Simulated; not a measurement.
We consider chalcopyrite AgGaSe2, described by PBEsol-D3(BJ) (PAW).

Input file:

Input:
```yaml
crystal:
  lattice:
    - [-2.9309327378, 2.9309327378, 5.4732380156]
    - [2.9309327378, -2.9309327378, 5.4732380156]
    - [2.9309327378, 2.9309327378, -5.4732380156]
  atoms:
    - { symbol: Ga, position: [0.5, 0.5, 0.0] }
    - { symbol: Ga, position: [0.25, 0.75, 0.5] }
    - { symbol: Ag, position: [0.0, 0.0, 0.0] }
    - { symbol: Ag, position: [0.75, 0.25, 0.5] }
    - { symbol: Se, position: [0.875, 0.8506399177, 0.4756399177] }
    - { symbol: Se, position: [0.1493600823, 0.625, 0.0243600823] }
    - { symbol: Se, position: [0.375, 0.3993600823, 0.5243600823] }
    - { symbol: Se, position: [0.6006399177, 0.125, 0.9756399177] }
basis:
  ecutwfc: 520
  ecutrho_ratio: 4
  xc_grid: 2
kpoints:
  mp_grid: { grid: [8, 8, 8] }
  band_path:
    path:
      - [0.0, 0.0, 0.0]
      - [0.0, 0.0, 0.071429]
      - [0.0, 0.0, 0.142857]
      - [0.0, 0.0, 0.214286]
      - [0.0, 0.0, 0.285714]
      - [0.0, 0.0, 0.357143]
      - [0.0, 0.0, 0.428571]
      - [0.0, 0.0, 0.5]
      - [0.125, 0.125, 0.375]
      - [0.25, 0.25, 0.25]
      - [0.1875, 0.3125, 0.1875]
      - [0.125, 0.375, 0.125]
      - [0.0625, 0.4375, 0.0625]
      - [0.0, 0.5, 0.0]
      - [0.0, 0.4, 0.0]
      - [0.0, 0.3, 0.0]
      - [0.0, 0.2, 0.0]
      - [0.0, 0.1, 0.0]
      - [0.1, 0.1, -0.1]
      - [0.2, 0.2, -0.2]
      - [0.3, 0.3, -0.3]
      - [0.4, 0.4, -0.4]
      - [0.5, 0.5, -0.5]
      - [0.440564, 0.559436, -0.440564]
      - [0.381127, 0.618873, -0.381127]
      - [0.321691, 0.678309, -0.321691]
      - [-0.321691, 0.321691, 0.321691]
      - [-0.268076, 0.268076, 0.268076]
      - [-0.21446, 0.21446, 0.21446]
      - [-0.160845, 0.160845, 0.160845]
      - [-0.10723, 0.10723, 0.10723]
      - [-0.053615, 0.053615, 0.053615]
      - [-0.143381, 0.143381, 0.5]
      - [0.5, 0.5, -0.143381]
      - [0.5, 0.5, -0.214705]
      - [0.5, 0.5, -0.286029]
      - [0.5, 0.5, -0.357353]
      - [0.5, 0.5, -0.428676]
    npoints: 1
hamiltonian:
  xc: pbesol
  dispersion: d3bj
  pseudopotentials: { kind: paw }
scf:
  occupations: { method: fermi_dirac, width: 0.01 }
  convergence: { dr2_threshold: 0.0000000008 }
output:
  forces: true
  stress: true
  eigenvalues: true
  write_bands: true
```

The run printed, among other lines:

```
Crystal: 8 atoms, lattice volume = 188.068 Å³
Basis set: ecut = 520 eV, 5045 PW (Γ), exchange–correlation on 108×108×108 points (8 copies of the dense FFT grid, shifted against one another)
Bands: 77, of which v1, the nominal top of the filled ones, is band 64 counted from 1 (63 counted from 0)
Symmetry: 8 space group operations
Space group: I-42d (ITA 122), of the structure as read, at distance tolerance 5.7e-5 Å
k-points: 59 of 512 (time reversal used)
Functional: x = pbesol(κ = 0.804, μ = 0.12345679012345678), c = pbesol(β = 0.046)
SCF iter   1: F=—  HF=-44233.530415 eV  |F-HF|=—  |Δ(HF+E_count)|=         —  Δρ=4.65e-3  dr2=4.49e-2
SCF iter   2: F=—  HF=-44233.521271 eV  |F-HF|=—  |Δ(HF+E_count)|=   9.14e-3  Δρ=1.35e-3  dr2=4.11e-3
  ...
SCF iter   8: F=—  HF=-44233.520658 eV  |F-HF|=—  |Δ(HF+E_count)|=   5.03e-7  Δρ=3.36e-6  dr2=1.72e-8
SCF iter   9: F=-44233.520658 eV  HF=-44233.520658 eV  |F-HF|=1.04e-9  |Δ(HF+E_count)|=   3.66e-8  Δρ=5.99e-7  dr2=5.19e-10
SCF 1 converged in 9 iterations: F = -44233.520658 eV  dr2 = 5.19e-10
SCF converged after 9 iterations
Free energy (F): -44233.520658 eV
Internal energy: -44233.520658 eV  (E = F + TS)
E sigma→0 (E₀):  -44233.520658 eV
Fermi energy:    8.757156 eV
--- Forces (eV/Å), atoms counted from 1 ---
  atom   1  Ga     0.00000000     0.00000000     0.00000000
  atom   2  Ga     0.00000000     0.00000000     0.00000000
  atom   3  Ag     0.00000000     0.00000000     0.00000000
  atom   4  Ag     0.00000000    -0.00000000     0.00000000
  atom   5  Se    -0.00121097    -0.00000000    -0.00000000
  atom   6  Se     0.00000000     0.00121097     0.00000000
  atom   7  Se     0.00121097     0.00000000     0.00000000
  atom   8  Se    -0.00000000    -0.00121097    -0.00000000
--- Stress (GPa, compression-positive) ---
        0.003666       0.000000       0.000000
        0.000000       0.003666      -0.000000
        0.000000      -0.000000       0.003801
  P = ⅓ Tr σ = 0.0037 GPa (0.037 kbar)
```

The PAW data were made under PBE.

It cost around 110 core-seconds (rough) of CPU time.
